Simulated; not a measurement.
Input for the program: R-CAM-B3LYP/def2-TZVPPD on H2S (SMILES S). Files ending in .json are basis or fitting sets from the Basis Set Exchange.

Input:
```yaml
crystal:
  periodic: [false, false, false]
  atoms:
    - {symbol: S, position_ang: [0.66616602, 0.81232908, 3.70924954]}
    - {symbol: H, position_ang: [-0.30509309, 0.00248551, 4.15919223]}
    - {symbol: H, position_ang: [0.38804757, 0.54301950, 2.40787776]}
basis:
  gaussian:
    orbitals: def2-TZVPPD.json
hamiltonian:
  xc: {name: CAM-B3LYP}
scf: {lower_state_search: off}
```

**Question.** Predict the final total energy.

**Answer.** -399.4154 hartree.
